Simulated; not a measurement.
Reaction (isomerisation): `FC1CCCO1` → `FC1CCOC1`

Isolated molecules relaxed with PBE0-D4/def2-TZVP; ΔE leaves out vibrations. CCSD(T)/CBS adds triple-zeta CCSD(T) − MP2 to the extrapolated MP2 energy (def2 sets, frozen cores).

`FC1CCCO1`:

Z-matrix (Å, degrees):
```
C
C 1 1.512
O 1 1.373 2 106.6
F 1 1.393 2 108.8 3 118.4
H 1 1.092 2 116.4 3 -121.9
C 2 1.525 1 101.0 3 -36.0
H 2 1.089 1 112.2 3 -158.2
H 2 1.093 1 108.9 3 81.2
C 3 1.433 1 110.3 2 22.9
H 6 1.090 2 113.3 1 155.3
H 6 1.091 2 110.0 1 -83.3
H 9 1.094 3 107.7 1 -120.2
H 9 1.092 3 108.9 1 122.2
```

`FC1CCOC1`:

```xyz
13

F    -0.075   -1.177    1.602
C    -0.304   -0.965    0.245
C     0.944   -0.385   -0.388
C     0.769    1.093   -0.086
O    -0.617    1.330   -0.256
C    -1.328    0.147    0.068
H    -0.622   -1.922   -0.174
H     0.920   -0.558   -1.467
H     1.849   -0.830    0.024
H     1.078    1.318    0.943
H     1.310    1.751   -0.767
H    -1.894    0.271    0.998
H    -2.029   -0.073   -0.743
```

```csv
species,CCSD(T)/CBS(def2) energy (Eh)
`FC1CCCO1`,-331.38498
`FC1CCOC1`,-331.36979
```

Q: Work out ΔE.

A: ΔE = (-331.36979) − (-331.38498) = 0.01519 Eh = +9.5 kcal/mol.

Largest T1 diagnostic among the species: 0.011.

Wall times of runs on species here (13 atoms): PBE0-D4/def2-TZVP relaxation (2 runs), 37 to 47 s each; PBE0-D4/def2-TZVP vibrational analysis, 4.8 min. They ran on 4 threads of AMD EPYC 7R43 or Arm Neoverse V1. The hosts were shared, and the program was a development build.
